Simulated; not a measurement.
I need a ranking of conformers of C4H9O (charge -1), SMILES CCCC[O-]. Use the DFT code, driven from Python. Settings (for the species named): PBE, cc-pVDZ basis, multiplicity 1.

`conformers_c4h9o.py`:
```python
"""Conformer energies of C4H9O(-)."""

import dft as az
from rdkit import Chem
from rdkit.Chem import AllChem

rd = Chem.AddHs(Chem.MolFromSmiles("CCCC[O-]"))
ids = list(AllChem.EmbedMultipleConfs(rd, numConfs=20, randomSeed=593, pruneRmsThresh=0.4))
field = [energy for _, energy in AllChem.MMFFOptimizeMoleculeConfs(rd)]
distinct = {round(e, 2): i for i, e in zip(ids, field)}
chosen = sorted(distinct.items())[:3]
found = []
for force_field, index in chosen:
    c4h9o = az.Crystal.molecule()
    for atom, xyz in zip(rd.GetAtoms(), rd.GetConformer(index).GetPositions()):
        c4h9o = c4h9o.atom(atom.GetSymbol(), xyz.round(5).tolist())
    calc = (
        c4h9o.calculation()
        .basis(gaussian="cc-pVDZ")
        .functional("PBE")
        .charge(-1)
        .accuracy("medium")
        .scf(lower_state_search="standard")
    )
    found.append(calc.run().report["free_energy_ev"])
print("conformer   MMFF (kcal/mol)   this level (kcal/mol)")
for (force_field, index), e in zip(chosen, found):
    print(f"{index:9d} {force_field - chosen[0][0]:17.2f} {23.060548 * (e - min(found)):17.3f}")
```

Output of `python conformers_c4h9o.py`:
```text
conformer   MMFF (kcal/mol)   this level (kcal/mol)
        1              0.00             3.164
        7              0.65             0.000
        5              1.04             3.704
```

Caveats:
- The settings weren't tested for convergence.
- The conformers keep their force-field geometries.
- Anions want diffuse functions, which this basis lacks.
- Run time: 9 s on 1 thread of Arm Neoverse V2 (shared host), peak memory 0.27 GiB.

(Lines on the test bed's own set-up are left out of the output.)
